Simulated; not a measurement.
Input file:

```yaml
crystal:
  periodic: [false, false, false]
  atoms:
    - {symbol: Ge, position_ang: [0.000000, 0.000000, 0.000000]}
    - {symbol: Be, position_ang: [0.000000, 0.000000, 1.741000]}
basis:
  gaussian: {orbitals: def2-SVP}
magnetization: {spin_polarized: false, initial_magnetization: 2}
correlation: {method: sc_nevpt2, electrons: outside_noble_gas, active_space: {window: {electrons: 2, orbitals: 10}, states: [{multiplicity: 3, weights: [1, 1, 0.5]}], root: 0}}
output: {forces: true}
```

```sh
$ dft run in.yaml --threads 1 --pin off --events-out ev --progress --plain --max-ram 2393MiB
```

Log:

```
677 factors; integrals over basis functions are off by at most 1.9e-7 eV
mean field evaluation 1: about -56859.3510 eV, gradient 6.0e0 eV
mean field evaluation 2: about -56859.4151 eV, gradient 6.2e0 eV
mean field evaluation 4: about -56859.9098 eV, gradient 1.4e0 eV
mean field evaluation 8: about -56859.9771 eV, gradient 2.1e-1 eV
mean field evaluation 16: about -56858.1760 eV, gradient 7.5e0 eV
mean field evaluation 32: about -56858.9650 eV, gradient 9.7e-5 eV
mean field evaluation 64: about -56859.3440 eV, gradient 3.0e0 eV
mean field -56859.97864692 eV, -2089.5656741967 hartree, gradient 1.1e-6 eV, S^2 2.000000; 13 other end points of the search recorded, 0 dependent functions left out
reference -56859.97864692 eV, -2089.5656741967 hartree; 19, 17 occupied and 22, 24 virtual orbitals, 677 factors
state -56859.98969591 eV, -2089.5660802395 hartree
state -56859.09560437 eV, -2089.5332229814 hartree
state -56859.07692768 eV, -2089.5325366256 hartree
state -56859.98969591 eV, -2089.5660802395 hartree; corrected -56862.03005583 eV, -2089.6410620835 hartree
state -56859.09560437 eV, -2089.5332229814 hartree; corrected -56860.93548033 eV, -2089.6008371757 hartree
state -56859.07692768 eV, -2089.5325366256 hartree; corrected -56860.94467011 eV, -2089.6011748941 hartree
the calculation of the forces begins
Total energy: -56862.03005583 eV, -2089.6410620835 hartree
Atom 0 at     0.000000     0.000000     0.000000 Å, force    -0.000000    -0.000000    -9.427974 eV/Å
Atom 1 at     0.000000     0.000000     1.741000 Å, force     0.000000     0.000000     9.427974 eV/Å
Dipole moment:    -0.000000    -0.000000     0.569718 e Å
```

Forces (eV/Å):
```
Ge   0.000  0.000 -9.428
Be   0.000  0.000  9.428
```

Ran on 1 thread of Arm Neoverse V1, shared host: 13 s wall, 0.13 GiB peak host memory.
